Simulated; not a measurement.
**What each rung costs, and what it gives**

Saddle point of C$_{2}$H$_{6}$FS (charge -1), closed shell ([C₂H₅F ([CH3][CH2][F]) + HS]⁻ → [C₂H₄ ([CH2][CH2]) + HF + HS]⁻; bonds formed: F1–H10, H4–S5; bonds broken: F1–C2, C3–H4, S5–H10), PBE0-D4/def2-TZVPD structure:

F1  (-1.098, -0.583, 1.204)
C2  (0.552, -0.778, 0.728)
C3  (0.972, -0.045, -0.378)
H4  (-0.441, 0.857, -0.875)
S5  (-1.661, 1.574, -1.222)
H6  (0.443, -1.854, 0.618)
H7  (0.919, -0.482, 1.708)
H8  (1.519, 0.883, -0.245)
H9  (1.029, -0.513, -1.356)
H10  (-2.234, 0.942, -0.184)
(Å)

Barriers are electronic and count from the start structure reached by relaxing down the imaginary mode.

Program: an electronic-structure code. Basis: as named in each row. Cores are frozen in the correlated methods. B3LYP uses VWN-RPA correlation. Extrapolation: Hartree–Fock as exp(−7.88 √X), correlation as X^−2.97.

Times are rough, for one single point on 4 threads of a shared host (Oxide Virtual Turin-like).

The estimate by CCSD(T) at an estimated basis limit (MP2 extrapolated from triple and quadruple zeta, plus CCSD(T) − MP2 in triple zeta) is 1.864 eV.

| method | basis | time (s) | barrier (eV) | method less estimate |
| --- | --- | --- | --- | --- |
| HF | STO-3G | under 1 | 2.540 | 0.675 |
| PBE-D4 | STO-3G | under 1 | 0.059 | -1.805 |
| SPW92 | def2-SVP | under 1 | 1.241 | -0.623 |
| B3LYP-D4 | 6-31G | under 1 | 1.956 | 0.092 |
| PBE0-D4 | def2-SVP | under 1 | 1.675 | -0.190 |
| PBE-D4 | def2-SVP | under 1 | 1.323 | -0.541 |
| SPW92 | def2-TZVPPD | 1 | 1.253 | -0.611 |
| wB97M-V | def2-SVP | 2 | 1.767 | -0.097 |
| PBE-D4 | def2-TZVPPD | 2 | 1.336 | -0.528 |
| BLYP-D4 | def2-TZVPPD | 2 | 1.319 | -0.545 |
| B3LYP-D4 | def2-TZVPPD | 2 | 1.623 | -0.242 |
| PBE0-D4 | def2-TZVPPD | 3 | 1.707 | -0.157 |
| BHLYP-D4 | def2-TZVPPD | 3 | 2.034 | 0.170 |
| CCSD(T) | def2-SVP | 3 | 1.855 | -0.009 |
| r2SCAN-D4 | def2-TZVPPD | 3 | 1.536 | -0.328 |
| CAM-B3LYP-D4 | def2-TZVPPD | 3 | 1.785 | -0.080 |
| r2SCAN0-D4 | def2-TZVPPD | 4 | 1.817 | -0.048 |
| B2PLYP | def2-TZVPPD | 5 | 1.720 | -0.145 |
| RPA on PBE | def2-TZVPPD | 5 | 1.779 | -0.085 |
| PBE-QIDH | def2-TZVPPD | 6 | 1.905 | 0.041 |
| wB97X-V | def2-TZVPPD | 6 | 1.894 | 0.030 |
| wB97M-V | def2-TZVPPD | 6 | 1.835 | -0.029 |
| B97M-V | def2-TZVPPD | 6 | 1.723 | -0.141 |
| MP2 | def2-QZVPPD | 21 | 1.759 | -0.105 |
| CCSD(T) | def2-TZVPPD | 120 | 1.864 | 0.000 |

All methods are single points on the PBE0-D4 structures.

T1 diagnostic: at most 0.016.

Labels in which every atom is bracketed show which atoms are joined, not bond orders.
